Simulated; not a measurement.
Cost against result

The pair of H₃O⁺ (SMILES [OH3+], atoms 1–4) and CS₂ (SMILES S=C=S, atoms 5–7), both closed shells, in one local arrangement (a lower one may exist), relaxed at PBE0-D4/def2-TZVP:

```
atom    x (Å)    y (Å)    z (Å)
  O1   0.0245   0.4399  -1.4008
  H2  -0.4473  -0.0550  -2.0917
  H3   0.7980   0.8962  -1.7730
  H4   0.2657  -0.1681  -0.5286
  S5   0.6691  -1.1839   0.9284
  C6  -0.2323  -0.3461   1.9296
  S7  -1.0777   0.4169   2.9362
```

Interaction energies are counterpoise-corrected; the time is that of the whole pair.

Program: an electronic-structure code. Basis: as named in each row. Cores are frozen in the correlated methods. B3LYP uses VWN-RPA correlation. Extrapolation: Hartree–Fock as exp(−7.88 √X), correlation as X^−2.97.

Times are rough, for one single point on 4 threads of a shared host (Arm Neoverse V1).

The estimate by CCSD(T) at an estimated basis limit (MP2 extrapolated from triple and quadruple zeta, plus CCSD(T) − MP2 in triple zeta) is -100.1 kJ/mol.

```tsv
method	basis	time (s)	interaction energy (kJ/mol)	method less estimate
HF	STO-3G	under 1	-125.3	-25.2
PBE-D4	STO-3G	under 1	-172.0	-71.8
SPW92	def2-SVP	under 1	-118.7	-18.6
B3LYP-D4	6-31G	under 1	-86.6	13.5
PBE-D4	def2-SVP	under 1	-106.6	-6.5
PBE0-D4	def2-SVP	under 1	-100.7	-0.5
CCSD(T)	def2-SVP	1	-82.3	17.8
PBE-D4	def2-TZVPPD	2	-114.9	-14.7
revPBE-D4	def2-TZVPPD	2	-112.2	-12.0
BLYP-D4	def2-TZVPPD	2	-110.3	-10.2
HSE06-D4	def2-TZVPPD	2	-110.6	-10.4
PBE0-D4	def2-TZVPPD	3	-110.6	-10.5
B3LYP-D4	def2-TZVPPD	3	-108.1	-7.9
wB97M-V	def2-SVP	3	-96.1	4.1
r2SCAN-D4	def2-TZVPPD	4	-109.5	-9.4
B2PLYP	def2-TZVPPD	5	-100.1	0.1
wB97X-V	def2-TZVPPD	6	-104.1	-3.9
B97M-V	def2-TZVPPD	6	-102.8	-2.6
wB97M-V	def2-TZVPPD	7	-103.2	-3.1
MP2	def2-QZVPPD	13	-100.5	-0.4
CCSD(T)	def2-TZVPPD	63	-96.5	3.7
```

No T1 diagnostic of these runs exceeds 0.021.
